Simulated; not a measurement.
Results of PBEsol (plane waves, PAW) for bcc Ta.

Settings: plane-wave cutoff 520 eV, 28×28×28 k mesh, Fermi–Dirac smearing 0.06 eV (set by the program), scalar-relativistic PAW data made under PBE.

Computed at the level's own relaxed cell.

Hill averages of the elastic tensor: K = 207.1 GPa, G = 68.3 GPa. Volume 17.660 Å³/atom, mean atomic mass 180.948 u.

Work out the density, the sound velocities of a polycrystal and the elastic Debye temperature, and Pugh's ratio at this level.

ρ = 1.66054 × 180.948/17.660 = 17.014 g/cm³. v_l = √[(K + 4G/3)/ρ] = 4.186 km/s and v_t = √(G/ρ) = 2.004 km/s. The mean follows from 3/v_m³ = 1/v_l³ + 2/v_t³: v_m = 2.254 km/s. Θ_D = (ħ/k_B) v_m (6π²/V)^(1/3) = 76.38 K Å s/km × 2.254 × 1.4968 Å⁻¹ = 258 K, counting all atoms of the cell. K/G = 3.03, to be set beside Pugh's rough bound of 1.75 between brittle and ductile metals.

Note: shear constants of such metals converge slowly with the k mesh.
